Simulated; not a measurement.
Input for the program: R-PBE0/def2-TZVPPD on SO2 (SMILES O=S=O) with ghost functions, monomers drawn apart or pushed together. Files ending in .json are basis or fitting sets from the Basis Set Exchange.

Input:
```yaml
crystal:
  periodic: [false, false, false]
  atoms:
    - {symbol: O, position_ang: [1.09761530, 0.96675209, 0.72807596]}
    - {symbol: S, position_ang: [0.47023651, 0.35730536, -0.41449356]}
    - {symbol: O, position_ang: [-0.91787710, -0.00945617, -0.32984835]}
basis:
  gaussian:
    orbitals: def2-TZVPPD.json
    ghost_atoms:
      - {symbol: H, position_ang: [-0.90086476, -1.31120742, 5.54869708]}
      - {symbol: H, position_ang: [-0.70487494, -0.85174574, 4.99706981]}
hamiltonian:
  xc: {name: PBE0}
scf: {lower_state_search: off}
```

Output:

```
WARN dft: RAYON_NUM_THREADS=2 ignored (pool sized by the plan → 2); use --threads N
Functional definition: PBE0
these checks for a lower state are left out or cut short: stability, starts, cluster_reference, orbital_swaps, neighbouring_geometries, increment
integrals: 0.06 GiB planned
828 factors; their error is unknown
mean field: 0.56 GiB planned
mean field evaluation 1: about -14915.8626 eV, gradient 6.7e1 eV
mean field evaluation 2: about -14893.6971 eV, gradient 1.3e2 eV
mean field evaluation 4: about -14923.0599 eV, gradient 2.0e0 eV
mean field evaluation 8: about -14923.1127 eV, gradient 1.4e-1 eV
mean field evaluation 16: about -14923.1127 eV, gradient 6.6e-6 eV
mean field -14923.11268431 eV, -548.4142758994 hartree, gradient 6.6e-6 eV, S^2 0.000000; 0 other end points of the search recorded, 0 dependent functions left out
reference -14923.11271882 eV, -548.4142771676 hartree; 16, 16 occupied and 149, 149 virtual orbitals, 828 factors
Total energy: -14923.11271882 eV, -548.4142771676 hartree
Checks for a lower state left out: stability, starts, cluster_reference, orbital_swaps, neighbouring_geometries, increment
```

The calculation finished and met its thresholds.

Cost: roughly 2.4 core-seconds.
